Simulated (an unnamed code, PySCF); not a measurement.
System: CH₉Si₃, net charge 0, doublet state. SMILES: C[Si]([SiH3])[SiH3]
Structure (B3LYP-D3(BJ)/def2-TZVP (unnamed code) minimum search):
```
Si
C 1 1.8931
H 2 1.0910 1 110.92
H 2 1.0910 3 108.32 1 -121.96
H 2 1.0934 3 108.02 4 -116.77
Si 1 2.3331 2 113.33 3 53.55
H 6 1.4829 1 109.44 2 -178.91
H 6 1.4847 7 108.80 1 -120.44
H 6 1.4880 7 108.25 8 -116.68
Si 1 2.3331 2 113.33 3 -173.97
H 10 1.4829 1 109.44 2 178.91
H 10 1.4847 11 108.80 1 120.44
H 10 1.4880 11 108.25 12 116.68
```
Charge 0, spin multiplicity 2.

Wanted: enthalpy of formation at 298 K, in kcal/mol. Terms: no spin-orbit coupling; valence correlation only; dispersion terms only where a functional's name holds one; open shells spin-unrestricted; non-relativistic. Basis-set limits of correlation are two-point, X^-3; Hartree-Fock from the larger set. Ab initio and DFT rows: single points at B3LYP-D3(BJ) geometries (unnamed code), with unscaled harmonic terms from B3LYP/6-31G* (unnamed code) at its own minima, enthalpies of formation by atomisation with measured atoms.

| species | coefficient | E at BP86/def2-SVP (PySCF), Eh | E at PBE0/def2-TZVPD (unnamed code), Eh | H(298 K) - E, kcal/mol |
|---|---|---|---|---|
| C[Si]([SiH3])[SiH3] | +1 | -911.72796 | -911.57611 | 61.17 |
| C atom | -1 | -37.80175 | -37.80543 | - |
| H atom | -9 | -0.49913 | -0.50104 | - |
| Si atom | -3 | -289.29781 | -289.24952 | - |

The atoms take no thermal term, since their enthalpies of formation at 0 K are used: the result is the sum of coefficient times E, plus the molecule's thermal term, plus number times (enthalpy of formation minus H(298) - H(0)) over the atoms. Measured values of the atoms (G2/97 table in ASE), kcal/mol:

```tsv
atom	number	enthalpy of formation of the gas at 0 K	H(298) - H(0) of the element's standard state
C	1	169.98	0.25
H	9	51.63	1.01
Si	3	106.60	0.76
```

Coupled cluster (unnamed code) is a level with limits of its own, used here on species with T1 under 0.025 (0.045 for open shells) and stable references: CCSD(T)/CBS(cc-pV(T+d)Z,cc-pV(Q+d)Z). Value to compare with, CCSD(T)/CBS(cc-pV(T+d)Z,cc-pV(Q+d)Z) (unnamed code): 42.6 kcal/mol. 1 Eh = 627.5095 kcal/mol.

### Question
Compute it at each level from the table, and compare with CCSD(T)/CBS(cc-pV(T+d)Z,cc-pV(Q+d)Z) (unnamed code).

### Answer

- BP86/def2-SVP: the sum of coefficient times E is -1.54061 Eh, or -966.75 kcal/mol; the thermal terms add 61.17; the atoms' measured terms add 942.83. Result: 37.3 kcal/mol. Its difference against CCSD(T)/CBS(cc-pV(T+d)Z,cc-pV(Q+d)Z) (unnamed code) is -5.3 kcal/mol.
- PBE0/def2-TZVPD: the sum of coefficient times E is -1.51276 Eh, or -949.27 kcal/mol; the thermal terms add 61.17; the atoms' measured terms add 942.83. Result: 54.7 kcal/mol. Its difference against CCSD(T)/CBS(cc-pV(T+d)Z,cc-pV(Q+d)Z) (unnamed code) is 12.1 kcal/mol.
